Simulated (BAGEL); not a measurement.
**triplet C3H4F2: levels of theory compared**

Wanted: a comparison of 4 runs (ROHF/6-31G*, UHF/6-31G*, ROHF/def2-SVP, UHF/def2-SVP) of triplet C3H4F2. 

The calculation is run with BAGEL 1.2.2.

12 further runs of the same task are left out: 12 set aside as unsound or not needed.

## Step 1: The structure to begin with

The species is C3H4F2 (9 atoms), meant as a triplet with charge 0. As SMILES of the parent species, `C=CC(F)F`. Geometry: relaxed at PBE0-D4/def2-TZVP. This is one conformer, not always the lowest. That shape belongs to the parent species and isn't relaxed for this state.

Bond lengths: C1–C2 1.322 Å, C2–C3 1.490 Å, C3–F4 1.354 Å, C3–F5 1.363 Å, C1–H6 1.083 Å, C1–H7 1.083 Å, C2–H8 1.086 Å, C3–H9 1.097 Å. Some angles: C1–C2–C3 123.8°, C2–C3–F4 111.8°, C2–C3–F5 109.7°, F4–C3–F5 107.5°, C1–C2–H8 121.8°, C3–C2–H8 114.4°, C2–C1–H6 121.3°, C2–C1–H7 121.1°, C2–C3–H9 112.9°, F4–C3–H9 107.6°.

## Step 2: The energy at ROHF/6-31G(d) (density fitting with qzvpp-jkfit, spherical functions) (run 1)

Input file hf.json:

```json
{ "bagel": [

{
  "title": "molecule",
  "basis": "6-31gs.json",
  "df_basis": "qzvpp-jkfit",
  "angstrom": true,
  "geometry": [
    { "atom": "C", "xyz": [      -0.521900,      -0.520600,      -1.183700 ] },
    { "atom": "C", "xyz": [       0.228000,      -0.538200,      -0.095400 ] },
    { "atom": "C", "xyz": [       0.252000,       0.558900,       0.913000 ] },
    { "atom": "F", "xyz": [      -0.462400,       1.634000,       0.503400 ] },
    { "atom": "F", "xyz": [       1.535300,       0.972500,       1.112300 ] },
    { "atom": "H", "xyz": [      -1.169700,       0.318600,      -1.407000 ] },
    { "atom": "H", "xyz": [      -0.507700,      -1.345300,      -1.885700 ] },
    { "atom": "H", "xyz": [       0.877500,      -1.376400,       0.137500 ] },
    { "atom": "H", "xyz": [      -0.142500,       0.250400,       1.888600 ] }
  ]
},

{
  "title": "rohf",
  "nopen": 2
},

{
  "title": "print",
  "file": "orbitals.molden",
  "orbitals": true
}

]}
```

The basis set 6-31G* is read from a file made from the Basis Set Exchange's data (not shown).

On the command line:

```bash
BAGEL_NUM_THREADS=1 BAGEL hf.json > hf.out
```

Standard output:

```text
* using 1 threads per process

  ===============================================================
  ===============================================================

  *** Geometry ***

  { "atom" : "C", "xyz" : [     -0.986248,     -0.983791,     -2.236869 ] },
  { "atom" : "C", "xyz" : [      0.430858,     -1.017051,     -0.180280 ] },
  { "atom" : "C", "xyz" : [      0.476211,      1.056168,      1.725320 ] },
  { "atom" : "F", "xyz" : [     -0.873809,      3.087812,      0.951288 ] },
  { "atom" : "F", "xyz" : [      2.901297,      1.837759,      2.101942 ] },
  { "atom" : "H", "xyz" : [     -2.210413,      0.602067,     -2.658845 ] },
  { "atom" : "H", "xyz" : [     -0.959414,     -2.542249,     -3.563457 ] },
  { "atom" : "H", "xyz" : [      1.658235,     -2.601019,      0.259837 ] },
  { "atom" : "H", "xyz" : [     -0.269286,      0.473187,      3.568937 ] },

  Number of auxiliary basis functions:      451

  Since a DF basis is specified, we compute 2- and 3-index integrals:
    o Being stored without compression. Storage requirement is 0.022 GB

  Number of basis functions:       78
  Number of electrons      :       40

    * METHOD: MOLECULE                             0.21

  *** Open-shell HF ***

  === Nuclear Repulsion ===
   176.6594452947

      * DIIS with orbital gradients will be used.

  === ROHF iteration (6-31gs.json) ===
      0       -314.39405397          0.04264382           0.11
      1       -314.56553121          0.02551484           0.11
      2       -314.61468198          0.01499588           0.11
      3       -314.63790220          0.00205861           0.11
      4       -314.64026006          0.00093632           0.11
      5       -314.64085021          0.00051182           0.10
      6       -314.64105863          0.00012882           0.10
      7       -314.64107799          0.00004576           0.11
      8       -314.64107941          0.00001663           0.10
      9       -314.64107902          0.00000739           0.11
     10       -314.64107890          0.00000352           0.10
     11       -314.64107888          0.00000169           0.10
     12       -314.64107889          0.00000085           0.11
     13       -314.64107889          0.00000048           0.11
     14       -314.64107890          0.00000022           0.11
     15       -314.64107890          0.00000011           0.11
     16       -314.64107890          0.00000004           0.11
     17       -314.64107890          0.00000002           0.10
     18       -314.64107890          0.00000001           0.10
    * SCF iteration converged.

    * S^2 (ROHF) is 2.0000

    * Permanent dipole moment:
           (    0.324803,     0.861909,     0.021253) a.u.

    * METHOD: ROHF                                 2.15

    * METHOD: PRINT                                0.02

  ===============================================================
```

It took 2.5 s on 1 thread of Arm Neoverse V1, shared host; peak memory 0.1 GiB.

## Step 3: The energy at UHF/6-31G(d) (density fitting with qzvpp-jkfit, spherical functions) (run 2)

Input file input.json:

```json
{ "bagel": [

{
  "title": "molecule",
  "basis": "6-31gs.json",
  "df_basis": "qzvpp-jkfit",
  "angstrom": true,
  "geometry": [
    { "atom": "C", "xyz": [      -0.521900,      -0.520600,      -1.183700 ] },
    { "atom": "C", "xyz": [       0.228000,      -0.538200,      -0.095400 ] },
    { "atom": "C", "xyz": [       0.252000,       0.558900,       0.913000 ] },
    { "atom": "F", "xyz": [      -0.462400,       1.634000,       0.503400 ] },
    { "atom": "F", "xyz": [       1.535300,       0.972500,       1.112300 ] },
    { "atom": "H", "xyz": [      -1.169700,       0.318600,      -1.407000 ] },
    { "atom": "H", "xyz": [      -0.507700,      -1.345300,      -1.885700 ] },
    { "atom": "H", "xyz": [       0.877500,      -1.376400,       0.137500 ] },
    { "atom": "H", "xyz": [      -0.142500,       0.250400,       1.888600 ] }
  ]
},

{
  "title": "uhf",
  "nopen": 2
},

{
  "title": "print",
  "file": "orbitals.molden",
  "orbitals": true
}

]}
```

The basis set 6-31G* is read from a file made from the Basis Set Exchange's data (not shown).

On the command line:

```bash
BAGEL_NUM_THREADS=1 BAGEL input.json > input.out
```

Standard output:

```text
* using 1 threads per process

  ===============================================================
  ===============================================================

  *** Geometry ***

  { "atom" : "C", "xyz" : [     -0.986248,     -0.983791,     -2.236869 ] },
  { "atom" : "C", "xyz" : [      0.430858,     -1.017051,     -0.180280 ] },
  { "atom" : "C", "xyz" : [      0.476211,      1.056168,      1.725320 ] },
  { "atom" : "F", "xyz" : [     -0.873809,      3.087812,      0.951288 ] },
  { "atom" : "F", "xyz" : [      2.901297,      1.837759,      2.101942 ] },
  { "atom" : "H", "xyz" : [     -2.210413,      0.602067,     -2.658845 ] },
  { "atom" : "H", "xyz" : [     -0.959414,     -2.542249,     -3.563457 ] },
  { "atom" : "H", "xyz" : [      1.658235,     -2.601019,      0.259837 ] },
  { "atom" : "H", "xyz" : [     -0.269286,      0.473187,      3.568937 ] },

  Number of auxiliary basis functions:      451

  Since a DF basis is specified, we compute 2- and 3-index integrals:
    o Being stored without compression. Storage requirement is 0.022 GB

  Number of basis functions:       78
  Number of electrons      :       40

    * METHOD: MOLECULE                             0.21

  *** Open-shell HF ***

  === Nuclear Repulsion ===
   176.6594452947

      * DIIS with orbital gradients will be used.

  === UHF iteration (6-31gs.json) ===
      0       -314.39405397          0.04264382           0.10
      1       -314.57214445          0.02546812           0.10
      2       -314.62219518          0.01498352           0.11
      3       -314.64560751          0.00206820           0.11
      4       -314.64842871          0.00093987           0.11
      5       -314.64910112          0.00051235           0.10
      6       -314.64934479          0.00012656           0.11
      7       -314.64935511          0.00004781           0.10
      8       -314.64935672          0.00001847           0.10
      9       -314.64935692          0.00000888           0.11
     10       -314.64935698          0.00000424           0.10
     11       -314.64935700          0.00000200           0.11
     12       -314.64935700          0.00000105           0.11
     13       -314.64935700          0.00000060           0.11
     14       -314.64935700          0.00000029           0.11
     15       -314.64935700          0.00000014           0.11
     16       -314.64935700          0.00000005           0.11
     17       -314.64935700          0.00000002           0.11
     18       -314.64935700          0.00000001           0.11
     19       -314.64935700          0.00000001           0.10
    * SCF iteration converged.

    * S^2 (UHF) is 2.0198

    * Permanent dipole moment:
           (    0.323889,     0.857806,     0.017387) a.u.

    * METHOD: UHF                                  2.26

    * METHOD: PRINT                                0.02

  ===============================================================
```

It took 2.6 s on 1 thread of Arm Neoverse V1, shared host; peak memory 0.1 GiB.

## Step 4: The energy at ROHF/def2-SVP (density fitting with qzvpp-jkfit) (run 3)

Input file calc.json:

```json
{ "bagel" : [

{
  "title" : "molecule",
  "basis" : "svp",
  "df_basis" : "qzvpp-jkfit",
  "angstrom" : true,
  "geometry" : [
    { "atom" : "C", "xyz" : [      -0.521900,      -0.520600,      -1.183700 ] },
    { "atom" : "C", "xyz" : [       0.228000,      -0.538200,      -0.095400 ] },
    { "atom" : "C", "xyz" : [       0.252000,       0.558900,       0.913000 ] },
    { "atom" : "F", "xyz" : [      -0.462400,       1.634000,       0.503400 ] },
    { "atom" : "F", "xyz" : [       1.535300,       0.972500,       1.112300 ] },
    { "atom" : "H", "xyz" : [      -1.169700,       0.318600,      -1.407000 ] },
    { "atom" : "H", "xyz" : [      -0.507700,      -1.345300,      -1.885700 ] },
    { "atom" : "H", "xyz" : [       0.877500,      -1.376400,       0.137500 ] },
    { "atom" : "H", "xyz" : [      -0.142500,       0.250400,       1.888600 ] }
  ]
},

{ "title" : "rohf", "nopen" : 2 },

{ "title" : "print", "file" : "orbitals.molden", "orbitals" : true }

]}
```

On the command line:

```bash
BAGEL_NUM_THREADS=1 BAGEL calc.json > calc.out
```

Standard output:

```text
* using 1 threads per process

  ===============================================================
  ===============================================================

  *** Geometry ***

  { "atom" : "C", "xyz" : [     -0.986248,     -0.983791,     -2.236869 ] },
  { "atom" : "C", "xyz" : [      0.430858,     -1.017051,     -0.180280 ] },
  { "atom" : "C", "xyz" : [      0.476211,      1.056168,      1.725320 ] },
  { "atom" : "F", "xyz" : [     -0.873809,      3.087812,      0.951288 ] },
  { "atom" : "F", "xyz" : [      2.901297,      1.837759,      2.101942 ] },
  { "atom" : "H", "xyz" : [     -2.210413,      0.602067,     -2.658845 ] },
  { "atom" : "H", "xyz" : [     -0.959414,     -2.542249,     -3.563457 ] },
  { "atom" : "H", "xyz" : [      1.658235,     -2.601019,      0.259837 ] },
  { "atom" : "H", "xyz" : [     -0.269286,      0.473187,      3.568937 ] },

  Number of auxiliary basis functions:      451

  Since a DF basis is specified, we compute 2- and 3-index integrals:
    o Being stored without compression. Storage requirement is 0.029 GB

  Number of basis functions:       90
  Number of electrons      :       40

    * METHOD: MOLECULE                             0.21

  *** Open-shell HF ***

  === Nuclear Repulsion ===
   176.6594452947

      * DIIS with orbital gradients will be used.

  === ROHF iteration (svp) ===
      0       -314.12051883          0.03674674           0.12
      1       -314.31425217          0.02228761           0.13
      2       -314.37188668          0.01238528           0.13
      3       -314.39550806          0.00232426           0.14
      4       -314.39953929          0.00116508           0.13
      5       -314.40080513          0.00061475           0.13
      6       -314.40121272          0.00017168           0.13
      7       -314.40124925          0.00005734           0.13
      8       -314.40125239          0.00002159           0.13
      9       -314.40125205          0.00000950           0.13
     10       -314.40125187          0.00000467           0.13
     11       -314.40125183          0.00000233           0.13
     12       -314.40125184          0.00000113           0.12
     13       -314.40125184          0.00000064           0.13
     14       -314.40125185          0.00000031           0.13
     15       -314.40125186          0.00000015           0.13
     16       -314.40125186          0.00000006           0.13
     17       -314.40125186          0.00000003           0.13
     18       -314.40125186          0.00000001           0.12
     19       -314.40125186          0.00000001           0.12
    * SCF iteration converged.

    * S^2 (ROHF) is 2.0000

    * Permanent dipole moment:
           (    0.342234,     0.906220,     0.004232) a.u.

    * METHOD: ROHF                                 2.72

    * METHOD: PRINT                                0.02

  ===============================================================
```

Run time: 3.3 s. Hardware: 1 thread of Arm Neoverse V1, shared host; peak memory 0.12 GiB.

## Step 5: A single-point energy at UHF/def2-SVP (density fitting with qzvpp-jkfit) (run 4)

Input file calc.json:

```json
{ "bagel": [

{
  "title": "molecule",
  "basis": "svp",
  "df_basis": "qzvpp-jkfit",
  "angstrom": true,
  "geometry": [
    { "atom": "C", "xyz": [   -0.521900,   -0.520600,   -1.183700 ] },
    { "atom": "C", "xyz": [    0.228000,   -0.538200,   -0.095400 ] },
    { "atom": "C", "xyz": [    0.252000,    0.558900,    0.913000 ] },
    { "atom": "F", "xyz": [   -0.462400,    1.634000,    0.503400 ] },
    { "atom": "F", "xyz": [    1.535300,    0.972500,    1.112300 ] },
    { "atom": "H", "xyz": [   -1.169700,    0.318600,   -1.407000 ] },
    { "atom": "H", "xyz": [   -0.507700,   -1.345300,   -1.885700 ] },
    { "atom": "H", "xyz": [    0.877500,   -1.376400,    0.137500 ] },
    { "atom": "H", "xyz": [   -0.142500,    0.250400,    1.888600 ] }
  ]
},
{
  "title": "uhf",
  "nopen": 2
},
{
  "title": "print",
  "file": "orbitals.molden",
  "orbitals": true
}

]}
```

On the command line:

```bash
BAGEL_NUM_THREADS=1 BAGEL calc.json > calc.out
```

Standard output:

```text
* using 1 threads per process

  ===============================================================
  ===============================================================

  *** Geometry ***

  { "atom" : "C", "xyz" : [     -0.986248,     -0.983791,     -2.236869 ] },
  { "atom" : "C", "xyz" : [      0.430858,     -1.017051,     -0.180280 ] },
  { "atom" : "C", "xyz" : [      0.476211,      1.056168,      1.725320 ] },
  { "atom" : "F", "xyz" : [     -0.873809,      3.087812,      0.951288 ] },
  { "atom" : "F", "xyz" : [      2.901297,      1.837759,      2.101942 ] },
  { "atom" : "H", "xyz" : [     -2.210413,      0.602067,     -2.658845 ] },
  { "atom" : "H", "xyz" : [     -0.959414,     -2.542249,     -3.563457 ] },
  { "atom" : "H", "xyz" : [      1.658235,     -2.601019,      0.259837 ] },
  { "atom" : "H", "xyz" : [     -0.269286,      0.473187,      3.568937 ] },

  Number of auxiliary basis functions:      451

  Since a DF basis is specified, we compute 2- and 3-index integrals:
    o Being stored without compression. Storage requirement is 0.029 GB

  Number of basis functions:       90
  Number of electrons      :       40

    * METHOD: MOLECULE                             0.21

  *** Open-shell HF ***

  === Nuclear Repulsion ===
   176.6594452947

      * DIIS with orbital gradients will be used.

  === UHF iteration (svp) ===
      0       -314.12051883          0.03674674           0.13
      1       -314.32090166          0.02218301           0.13
      2       -314.37898058          0.01235444           0.13
      3       -314.40275406          0.00232972           0.13
      4       -314.40733611          0.00117198           0.13
      5       -314.40876301          0.00061987           0.13
      6       -314.40922951          0.00016838           0.13
      7       -314.40925479          0.00005722           0.13
      8       -314.40925762          0.00002193           0.13
      9       -314.40925801          0.00000963           0.13
     10       -314.40925810          0.00000433           0.13
     11       -314.40925812          0.00000207           0.12
     12       -314.40925813          0.00000101           0.13
     13       -314.40925813          0.00000060           0.13
     14       -314.40925813          0.00000030           0.13
     15       -314.40925813          0.00000014           0.13
     16       -314.40925813          0.00000006           0.13
     17       -314.40925813          0.00000003           0.13
     18       -314.40925813          0.00000001           0.13
     19       -314.40925813          0.00000001           0.13
    * SCF iteration converged.

    * S^2 (UHF) is 2.0190

    * Permanent dipole moment:
           (    0.341513,     0.902826,     0.001069) a.u.

    * METHOD: UHF                                  2.71

    * METHOD: PRINT                                0.02

  ===============================================================
```

Wall time 3.3 s (1 thread of Arm Neoverse V1, shared host); peak memory 0.12 GiB.

## Step 6: Overview of the runs

```csv
run,level,energy (Eh),dipole moment (D),⟨S²⟩,wall time
1,"ROHF/6-31G* (density fitting with qzvpp-jkfit, spherical functions)",-314.641079,2.34,2.000,2.5 s
2,"UHF/6-31G* (density fitting with qzvpp-jkfit, spherical functions)",-314.649357,2.33,2.020,2.6 s
3,ROHF/def2-SVP (density fitting with qzvpp-jkfit),-314.401252,2.46,2.000,3.3 s
4,UHF/def2-SVP (density fitting with qzvpp-jkfit),-314.409258,2.45,2.019,3.3 s
```

## Step 7: Summary of results

| quantity | value |
| --- | --- |
| run 4: total energy | -314.40926 Eh |
| run 4: dipole moment | 2.45 D |
| run 4: ⟨S²⟩ | 2.019 |

**Reading.** The dipole moment (its size) runs from 2.33 D (UHF/6-31G*) to 2.46 D (ROHF/def2-SVP). The two ends differ in method and basis. All runs together took 12 s, the longest 3.3 s.
